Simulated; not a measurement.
Results of Hartree–Fock (PAW) for zinc-blende HgS (metastable phase).

Settings: plane-wave cutoff 460 eV, 8×8×8 k mesh, Fermi–Dirac smearing 0.01 eV, scalar-relativistic PAW data made under PBE.

The direct gap at Γ against volume; x = 100 ln(V/27.739 Å³). One gap is withheld.

| V (Å³/atom) | x | gap (eV) |
|---|---|---|
| 26.436 | -4.81 | ? |
| 27.132 | -2.21 | 6.315 |
| 27.739 | 0.00 | 6.254 |
| 28.523 | 2.79 | 6.175 |
| 29.219 | 5.20 | 6.104 |

Question: Fit a straight line to the rows shown, give the volume deformation potential and predict the withheld gap.

Answer: Means of the 4 rows: x̄ = 1.445, ȳ = 6.2120 eV. Σ(x − x̄)(y − ȳ) = -0.8925 and Σ(x − x̄)² = 31.356, so the slope is -0.0285 eV per unit of x, and dE_g/d ln V = 100 × (-0.0285) eV. At x = -4.81: 6.2120 + (-0.0285) × (-4.81 − (1.445)) = 6.390 eV. The run gives 6.384 eV, 0.006 eV below the line, as the curve bends the same way over all rows.

Spin–orbit coupling is not included.

Note: the cell's volume is over a tenth larger than the published one, an overestimate to be expected of Hartree–Fock, which leaves out correlation.

The program is a code for electronic structure.
